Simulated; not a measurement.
in.yaml

```yaml
crystal:
  periodic: [false, false, false]
  atoms:
    - {symbol: Al, position_ang: [-0.005221, 0.008848, -0.000018]}
    - {symbol: H, position_ang: [1.580555, 0.023899, -0.000101]}
    - {symbol: H, position_ang: [-0.655713, 1.111235, -0.002270]}
    - {symbol: H, position_ang: [-0.785074, -1.371997, 0.002855]}
basis:
  gaussian: {orbitals: aug-cc-pVDZ}
hamiltonian: {xc: {name: PBE}}
output: {orbitals: {seedname: orbitals}}
```

```sh
$ dft run in.yaml --threads 1 --pin off --events-out ev --progress --plain --max-ram 4096MiB --backend cpu
```

(1) Roughly how long does this take on 1 thread of AMD EPYC 7R13, shared host, and how much host memory?

```
526 factors; their error is unknown
mean field evaluation 1: about -6638.2939 eV, gradient 1.7e1 eV
mean field evaluation 2: about -6639.3501 eV, gradient 7.4e0 eV
mean field evaluation 4: about -6639.6190 eV, gradient 1.1e-1 eV
mean field evaluation 8: about -6639.5994 eV, gradient 2.6e-3 eV
mean field -6639.59939208 eV, -244.0007771768 hartree, gradient 7.9e-5 eV, S^2 0.000000; 0 other end points of the search recorded, 0 dependent functions left out
reference -6639.59943688 eV, -244.0007788233 hartree; 8, 8 occupied and 46, 46 virtual orbitals, 526 factors
Total energy: -6639.59943688 eV, -244.0007788233 hartree
```

## Answers

(1) 0.61 s wall and 0.11 GiB.
